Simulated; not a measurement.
This script for a relaxed scan of one distance of CH4O, SMILES CO with the program, Python API holds a mistake.

`relaxed_scan.py`
```python
'''Relaxed scan of one distance in CH4O.'''

import dft as az
import numpy as np


def main() -> None:
    mol = (
        az.Crystal.molecule()
        .atom('C', (-0.08999, -0.21149, -0.28182))
        .atom('O', (-0.16536, 0.31331, 1.02089))
        .atom('H', (-0.86791, -0.96884, -0.35466))
        .atom('si2', (0.88135, -0.67956, -0.47425))
        .atom('H', (-0.27144, 0.55847, -1.0395))
        .atom('H', (0.51334, 0.98812, 1.12934))
    )

    job = mol.calculation().basis(gaussian='def2-SVP').functional('pbe')
    symbols = [site.symbol for site in mol.cartesian_sites]
    pairs = [(0, 1), (0, 2), (0, 3), (0, 4), (1, 5)]
    print('held (A)   E (eV)        ', '  '.join(f'{symbols[i]}{i}-{symbols[j]}{j}' for i, j in pairs))
    for length in [1.0, 1.09, 1.18, 1.31, 1.47]:
        rep = job.relax(constraints=[az.DistanceConstraint((0, 2), at=length)], force_tolerance=0.02, max_steps=60).run().report
        xyz = np.array(rep['positions_ang'])
        print(f'{length:6.2f} {rep["free_energy_ev"]:14.5f}  ', '  '.join(f'{np.linalg.norm(xyz[i] - xyz[j]):.3f}' for i, j in pairs))


if __name__ == '__main__':
    main()
```

```console
$ python relaxed_scan.py
Traceback (most recent call last):
  File "relaxed_scan.py", line 29, in <module>
    main()
    ~~~~^^
  File "relaxed_scan.py", line 13, in main
    .atom('si2', (0.88135, -0.67956, -0.47425))
     ~~~~^^^^^^^^^^^^^^^^^^^^^^^^^^^^^^^^^^^^^^
  ...
dft.errors.InputError: .atom('si2', …): `si2` is not an element symbol (H … Og, case-exact)
$ echo $?
1
```
(Library frames cut from the traceback.)

Find the fault and give the corrected script.

The fault: the element symbol isn't valid. The correction:

```diff
--- before
+++ after
@@ -12,3 +12,3 @@
         .atom('H', (-0.86791, -0.96884, -0.35466))
-        .atom('si2', (0.88135, -0.67956, -0.47425))
+        .atom('H', (0.88135, -0.67956, -0.47425))
         .atom('H', (-0.27144, 0.55847, -1.0395))
```

The mended script runs so:

```console
$ python relaxed_scan.py
held (A)   E (eV)         C0-O1  C0-H2  C0-H3  C0-H4  O1-H5
DeckWarning: relax.constraints: the input's atoms, or those drawn, lie off the distances that are held; a relaxation that starts there is brought onto them ahead of its first SCF, by positions alone, [...]
  1.00    -3142.35439   1.415  1.000  1.119  1.119  0.973
  1.09    -3142.58236   1.412  1.090  1.119  1.119  0.974
  1.18    -3142.51970   1.408  1.180  1.118  1.118  0.974
  1.31    -3142.15288   1.401  1.310  1.117  1.117  0.975
  1.47    -3141.51457   1.391  1.470  1.115  1.115  0.975
```
(Warnings from the package without file and line, shortened, repeats left out.)

Total energies depend on the basis set; only differences at equal settings carry meaning. The energies are electronic: no zero-point or thermal terms, and the basis set is short of its limit. Run time: 18 s on 1 thread of Arm Neoverse V2, on a shared host, peak memory 0.18 GiB.
